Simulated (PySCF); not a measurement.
# HNCO (isocyanic acid) at NEVPT2(2,2)/STO-6G

Aim: the energy change on altering one bond length of HNCO (isocyanic acid) at NEVPT2(2,2)/STO-6G, from 2 runs. Input form: a Python script.

Program for the calculation: PySCF 2.14.0.

6 further runs of the same task are left out: 6 set aside as unsound or not needed.

**1. The structure to begin with**

HNCO: 4 atoms, total charge 0, spin state singlet. SMILES: `N=C=O`. The coordinates come from a PBE0-D4/def2-TZVP relaxation.

Bond lengths: N1–C2 1.208 Å, C2–O3 1.161 Å, N1–H4 1.004 Å. Angles: N1–C2–O3 173.0°, C2–N1–H4 125.4°.

**2. A single-point energy at NEVPT2(2,2)/STO-6G**

Input file calc.py:

```python
import numpy
from pyscf import gto, scf, mp, mcscf, mrpt

system = gto.M(
    atom='''
N      0.954312    -0.738505    -0.798598
C     -0.873620     0.303868     0.087683
O     -2.762402     1.219251     0.724521
H      2.681521    -0.784614    -0.013606
''',
    charge=0,
    unit='bohr',
    verbose=4,
    max_memory=1860,
    spin=0,
    basis='sto-6g',
)

mf = scf.RHF(system)
mf.conv_tol = 1e-10
mf.kernel()
if not mf.converged:
    mf = mf.newton().run(mf.mo_coeff, mf.mo_occ)

pt = mp.MP2(scf.addons.convert_to_uhf(mf)).run()
noons, natorbs = mcscf.addons.make_natural_orbitals(pt)
print('natural occupations', numpy.round(noons[:40], 4))
cas = mcscf.CASSCF(mf, 2, 2)
cas.fix_spin_(ss=0.0)
cas.natorb = True
cas.kernel(natorbs)
e_pt2 = mrpt.NEVPT(cas).kernel()
energy = cas.e_tot + e_pt2
print('E = %.10f Eh' % energy)
```

On the command line:

```sh
$ OMP_NUM_THREADS=1 python calc.py
```

Log:

```text
PySCF version 2.14.0

[INPUT] num. atoms = 4
[INPUT] num. electrons = 22
[INPUT] charge = 0
[INPUT] spin (= nelec alpha-beta = 2S) = 0
[INPUT] symmetry False subgroup None
[INPUT] Mole.unit = bohr
[INPUT] Symbol           X                Y                Z      unit          X                Y                Z       unit  Magmom
[INPUT]  1 N      0.505000162507  -0.390800016150  -0.422599862286 AA    0.954312000000  -0.738505000000  -0.798598000000 Bohr   0.0
[INPUT]  2 C     -0.462299795004   0.160800020728   0.046399845385 AA   -0.873620000000   0.303868000000   0.087683000000 Bohr   0.0
[INPUT]  3 O     -1.461800185800   0.645199843591   0.383400002033 AA   -2.762402000000   1.219251000000   0.724521000000 Bohr   0.0
[INPUT]  4 H      1.418999803803  -0.415199848169  -0.007199985132 AA    2.681521000000  -0.784614000000  -0.013606000000 Bohr   0.0

nuclear repulsion = 59.4805911151334
number of shells = 10
number of NR pGTOs = 96
number of NR cGTOs = 16
basis = sto-6g
ecp = {}

******** <class 'pyscf.scf.hf.RHF'> ********
method = RHF
initial guess = minao
damping factor = 0
level_shift factor = 0
DIIS = <class 'pyscf.scf.diis.CDIIS'>
diis_start_cycle = 1
diis_space = 8
diis_damp = 0
SCF conv_tol = 1e-10
SCF conv_tol_grad = None
SCF max_cycles = 50
direct_scf = True
direct_scf_tol = 1e-13
Set gradient conv threshold to 1e-05
Initial guess from minao.
init E= -167.928010772732
  HOMO = -0.277436840820972  LUMO = 0.193345229444568  gap/eV = 12.81063
cycle= 1 E= -166.993855913959  delta_E= 0.934  |g|= 0.62  |ddm|= 3.02
  HOMO = -0.299523752853691  LUMO = 0.255215287861149  gap/eV = 15.09522
cycle= 2 E= -167.069239834301  delta_E= -0.0754  |g|= 0.371  |ddm|= 1.05
  HOMO = -0.336761434553608  LUMO = 0.279620911923412  gap/eV = 16.77262
cycle= 3 E= -167.103637231121  delta_E= -0.0344  |g|= 0.0584  |ddm|= 0.419
  HOMO = -0.343249067637643  LUMO = 0.284439763165956  gap/eV = 17.08028
cycle= 4 E= -167.104727843699  delta_E= -0.00109  |g|= 0.0204  |ddm|= 0.0908
  HOMO = -0.343227281226697  LUMO = 0.284436756729394  gap/eV = 17.07961
cycle= 5 E= -167.104954309768  delta_E= -0.000226  |g|= 0.0061  |ddm|= 0.0394
  HOMO = -0.343456393652775  LUMO = 0.284529418156146  gap/eV = 17.08836
cycle= 6 E= -167.10501849388  delta_E= -6.42e-05  |g|= 0.00231  |ddm|= 0.0286
  HOMO = -0.343768112181962  LUMO = 0.285122880533959  gap/eV = 17.11300
cycle= 7 E= -167.105029665845  delta_E= -1.12e-05  |g|= 0.000519  |ddm|= 0.0154
  HOMO = -0.343807661394385  LUMO = 0.285065390975548  gap/eV = 17.11251
cycle= 8 E= -167.105030055818  delta_E= -3.9e-07  |g|= 8.75e-05  |ddm|= 0.00296
  HOMO = -0.343799591700349  LUMO = 0.285080179278494  gap/eV = 17.11269
cycle= 9 E= -167.105030062347  delta_E= -6.53e-09  |g|= 2.16e-05  |ddm|= 0.000303
  HOMO = -0.34379641502286  LUMO = 0.285077889571555  gap/eV = 17.11254
cycle= 10 E= -167.105030062801  delta_E= -4.54e-10  |g|= 3.74e-06  |ddm|= 8.71e-05
  HOMO = -0.343795806785658  LUMO = 0.28507857458249  gap/eV = 17.11254
cycle= 11 E= -167.105030062812  delta_E= -1.12e-11  |g|= 8.32e-07  |ddm|= 1.51e-05
  HOMO = -0.343795764014828  LUMO = 0.285078583332613  gap/eV = 17.11254
Extra cycle  E= -167.105030062812  delta_E= -2.56e-13  |g|= 4.27e-07  |ddm|= 1.38e-06
converged SCF energy = -167.105030062812

******** <class 'pyscf.mp.ump2.UMP2'> ********
nocc = (np.int64(11), np.int64(11)), nmo = (16, 16)
E(UMP2) = -167.302459768964  E_corr = -0.197429706151618
E(SCS-UMP2) = -167.298577498825  E_corr = -0.193547436013134
E_corr(same-spin) = -0.0500402438870855
E_corr(oppo-spin) = -0.147389462264532
natural occupations [2.     2.     2.     1.9982 1.9928 1.985  1.9784 1.9781 1.9747 1.9462
 1.9448 0.0763 0.076  0.027  0.0121 0.0106]

******** <class 'pyscf.mcscf.mc1step.CASSCF'> ********
CAS (1e+1e, 2o), ncore = 10, nvir = 4
max_cycle_macro = 50
max_cycle_micro = 4
conv_tol = 1e-07
conv_tol_grad = None
orbital rotation max_stepsize = 0.02
orbital rotation threshold for CI restart = 0.01
augmented hessian ah_max_cycle = 30
augmented hessian ah_conv_tol = 1e-12
augmented hessian ah_linear dependence = 1e-14
augmented hessian ah_level shift = 1e-08
augmented hessian ah_start_tol = 2.5
augmented hessian ah_start_cycle = 3
augmented hessian ah_grad_trust_region = 3
kf_trust_region = 3
kf_interval = 4
ci_response_space = 4
ci_grad_trust_region = 3
with_dep4 0
natorb = True
canonicalization = True
sorting_mo_energy = False
ao2mo_level = 2
internal_rotation = False
******** <class 'pyscf.fci.addons.SpinPenaltyFCISolver'> ********
max. cycles = 50
conv_tol = 1e-08
davidson only = True
linear dependence = 1e-12
level shift = 0.001
max iter space = 12
nroots = 1
pspace_size = 400
spin = None
CASCI E = -167.128010292590  S^2 = 0.0000000
Set conv_tol_grad to 0.000316228
macro iter   1 ( 17 JK    4 micro), CASSCF E = -167.130515870375  dE = -2.50557779e-03  S^2 = 0.0000000
               |grad[o]|=0.0478  |grad[c]|=0.00576  |ddm|=0.0487  |maxRot[o]|=0.105
macro iter   2 ( 21 JK    4 micro), CASSCF E = -167.131298781614  dE = -7.82911239e-04  S^2 = 0.0000000
               |grad[o]|=0.00886  |grad[c]|=0.0171  |ddm|=0.0128  |maxRot[o]|= 0.16
macro iter   3 ( 19 JK    4 micro), CASSCF E = -167.131760619836  dE = -4.61838222e-04  S^2 = 0.0000000
               |grad[o]|=0.00797  |grad[c]|=0.0276  |ddm|=0.0161  |maxRot[o]|=0.144
macro iter   4 ( 17 JK    4 micro), CASSCF E = -167.132085275589  dE = -3.24655753e-04  S^2 = 0.0000000
               |grad[o]|=0.00913  |grad[c]|=0.0142  |ddm|=0.00984  |maxRot[o]|=0.113
macro iter   5 ( 17 JK    4 micro), CASSCF E = -167.132075614177  dE =  9.66141246e-06  S^2 = 0.0000000
               |grad[o]|=0.00628  |grad[c]|=0.00921  |ddm|=0.00642  |maxRot[o]|=0.0895
macro iter   6 ( 20 JK    4 micro), CASSCF E = -167.132309089139  dE = -2.33474963e-04  S^2 = 0.0000000
               |grad[o]|=0.00354  |grad[c]|=0.00677  |ddm|=0.00287  |maxRot[o]|=0.0898
macro iter   7 ( 12 JK    4 micro), CASSCF E = -167.132345637272  dE = -3.65481326e-05  S^2 = 0.0000000
               |grad[o]|=0.00387  |grad[c]|=0.000765  |ddm|=0.00434  |maxRot[o]|=0.0192
macro iter   8 (  7 JK    2 micro), CASSCF E = -167.132346635575  dE = -9.98302795e-07  S^2 = 0.0000000
               |grad[o]|=0.000577  |grad[c]|=4.91e-05  |ddm|=0.000271  |maxRot[o]|=0.00456
macro iter   9 (  3 JK    1 micro), CASSCF E = -167.132346639613  dE = -4.03790068e-09  S^2 = 0.0000000
               |grad[o]|=4.34e-05  |grad[c]|=9.56e-06  |ddm|=1.03e-05  |maxRot[o]|=0.000191
1-step CASSCF converged in   9 macro (133 JK  31 micro) steps
CASSCF canonicalization
Natural occ [1.9347601 0.0652399]
Natural orbital (expansion on meta-Lowdin AOs) in CAS space
               #1        #2
0 N 1s           0.00082   0.00030
0 N 2s           0.16302   0.15027
0 N 2px         -0.04354  -0.03407
0 N 2py         -0.16576  -0.14686
0 N 2pz         -0.30813  -0.27073
1 C 1s           0.00000   0.00047
1 C 2s          -0.02613   0.00777
1 C 2px          0.17945   0.33046
1 C 2py          0.15748   0.24811
1 C 2pz          0.36191   0.59403
2 O 1s          -0.00003   0.00002
2 O 2s           0.00056   0.00092
2 O 2px          0.36469  -0.26101
2 O 2py          0.27818  -0.19798
2 O 2pz          0.66305  -0.47266
3 H 1s          -0.10208  -0.16421
<CAS-nat-orb|mo-hf>  11     9        0.54260283
<CAS-nat-orb|mo-hf>  11     10      -0.80203505
<CAS-nat-orb|mo-hf>  12     12       0.98356427
CASSCF energy = -167.132346639613
CASCI E = -167.132346639613  E(CI) = -1.49917655256348  S^2 = 0.0000000

******** <class 'pyscf.mrpt.nevpt2.NEVPT'> ********
NEVPT2 (1e+1e, 2o), ncore = 10, nvir = 4
root = 0
Natural occ [1.9347601 0.0652399]
Natural orbital (expansion on meta-Lowdin AOs) in CAS space
               #1        #2
0 N 1s           0.00082   0.00030
0 N 2s           0.16302   0.15027
0 N 2px         -0.04354  -0.03407
0 N 2py         -0.16576  -0.14686
0 N 2pz         -0.30813  -0.27073
1 C 1s           0.00000   0.00047
1 C 2s          -0.02613   0.00777
1 C 2px          0.17945   0.33046
1 C 2py          0.15748   0.24811
1 C 2pz          0.36191   0.59403
2 O 1s          -0.00003   0.00002
2 O 2s           0.00056   0.00092
2 O 2px          0.36469  -0.26101
2 O 2py          0.27818  -0.19798
2 O 2pz          0.66305  -0.47266
3 H 1s          -0.10208  -0.16421
<CAS-nat-orb|mo-hf>  11     9        0.54260283
<CAS-nat-orb|mo-hf>  11     10      -0.80203505
<CAS-nat-orb|mo-hf>  12     12       0.98356427
Sr    (-1)',   E = -0.00000000001540
Si    (+1)',   E = -0.00000000004127
Sijrs (0)  ,   E = -0.08778587076188
Sijr  (+1) ,   E = -0.02564120288554
Srsi  (-1) ,   E = -0.00191256188687
Srs   (-2) ,   E = -0.00024384970331
Sij   (+2) ,   E = -0.00347822495139
Sir   (0)' ,   E = -0.04304448220032
Nevpt2 Energy = -0.162106192445986
E = -167.2944528321 Eh
```

Run time: 1.1 s. Hardware: 1 thread of Arm Neoverse V2, shared host; peak memory 0.12 GiB.

**3. The distorted shape at the same level**

Input file calc.py:

```python
import numpy
from pyscf import gto, scf, mp, mcscf, mrpt

mol = gto.M(
    atom='''
N      1.332013    -0.921555    -0.925947
C     -0.495919     0.120818    -0.039665
O     -2.762402     1.219251     0.724521
H      3.059223    -0.967664    -0.140955
''',
    unit='bohr',
    basis='sto-6g',
    verbose=3,
    max_memory=1860,
    spin=0,
)

mf = scf.RHF(mol)
mf.conv_tol = 1e-10
mf.kernel()
if not mf.converged:
    mf = mf.newton().run(mf.mo_coeff, mf.mo_occ)

pt = mp.MP2(scf.addons.convert_to_uhf(mf)).run()
noons, natorbs = mcscf.addons.make_natural_orbitals(pt)
print('natural occupations', numpy.round(noons[:40], 4))
cas = mcscf.CASSCF(mf, 2, 2)
cas.fix_spin_(ss=0.0)
cas.natorb = True
cas.kernel(natorbs)
e_pt2 = mrpt.NEVPT(cas).kernel()
etot = cas.e_tot + e_pt2
print('Final energy', etot)
```

On the command line:

```sh
$ OMP_NUM_THREADS=1 python calc.py
```

Log:

```text
converged SCF energy = -167.050972195284
E(UMP2) = -167.270017737571  E_corr = -0.219045542286778
E(SCS-UMP2) = -167.265057593086  E_corr = -0.214085397801644
natural occupations [2.     2.     2.     1.9977 1.9922 1.9824 1.9711 1.9675 1.9577 1.9463
 1.9345 0.0966 0.0831 0.0445 0.014  0.0123]
CASSCF energy = -167.088809998209
CASCI E = -167.088809998209  E(CI) = -1.32096466716902  S^2 = 0.0000000
Sr    (-1)',   E = -0.00000000000041
Si    (+1)',   E = -0.00000000000063
Sijrs (0)  ,   E = -0.09514687693967
Sijr  (+1) ,   E = -0.02710356481523
Srsi  (-1) ,   E = -0.00205079748661
Srs   (-2) ,   E = -0.00018564136638
Sij   (+2) ,   E = -0.00277506756861
Sir   (0)' ,   E = -0.03979432314465
Nevpt2 Energy = -0.167056271322186
Final energy -167.25586626953134
```

It took 0.93 s on 1 thread of Arm Neoverse V2, shared host; peak memory 0.12 GiB.

**4. What came out**

Level: NEVPT2(2,2)/STO-6G.

| quantity | value |
| --- | --- |
| first shape: total energy | -167.29445 Eh |
| first shape: dipole moment (Hartree–Fock density) | 1.83 D |
| first shape: HOMO energy (Hartree–Fock orbitals) | -9.36 eV |
| first shape: LUMO energy (Hartree–Fock orbitals) | 7.76 eV |
| first shape: HOMO–LUMO gap (Hartree–Fock orbitals) | 17.11 eV |
| distorted shape: total energy | -167.25587 Eh |
| distorted shape: dipole moment (Hartree–Fock density) | 2.60 D |
| distorted shape: HOMO energy (Hartree–Fock orbitals) | -9.05 eV |
| distorted shape: LUMO energy (Hartree–Fock orbitals) | 6.19 eV |
| distorted shape: HOMO–LUMO gap (Hartree–Fock orbitals) | 15.25 eV |
| energy change with the C2–O3 bond stretched from 1.161 to 1.393 Å | 1.050 eV |

**Reading.** With the C2–O3 bond stretched from 1.161 to 1.393 Å the energy rises by 1.05 eV (24 kcal/mol). The first shape isn't relaxed at this level, so the change isn't measured from a minimum. The minimal basis adds a large error of its own. Mulliken charges (first shape) of the mean-field density run from -0.42 on N1 to +0.43 on C2. Mulliken charges (distorted shape) of the mean-field density run from -0.39 on N1 to +0.34 on C2; they depend strongly on the basis.
